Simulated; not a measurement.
Zinc-blende CuBr was calculated with Hartree–Fock (PAW).

Total energies, extrapolated to zero smearing (they compare only within this program, potentials and cutoff; free atoms with spin allowed, lowest state found):

```
system                     energy (eV/atom)
-------------------------  ----------------
zinc-blende CuBr, relaxed        -4665.6542
free Cu atom                     -6583.9883
free Br atom                     -2743.4990
```

Question: Work out the cohesive energy per atom.

Answer: E_coh = [1 × (-6583.9883) + 1 × (-2743.4990)]/2 − (-4665.6542) = 1.91 eV/atom. The reference value is 2.88 ± 0.03 eV/atom (worked out here from tabulated enthalpies at 298 K, copied from a table, unchecked, brought to a static lattice with a Debye model, atoms in their spin–orbit ground levels; inputs from the CRC Handbook), not set against a level without spin–orbit coupling.

Spin–orbit coupling is left out; its size isn't shown.

The PAW data were made under PBE.

Note: the cell is over a tenth larger than the published one: the level's own overestimate first of all, though another phase or state, or a fault of the published cell, is possible.
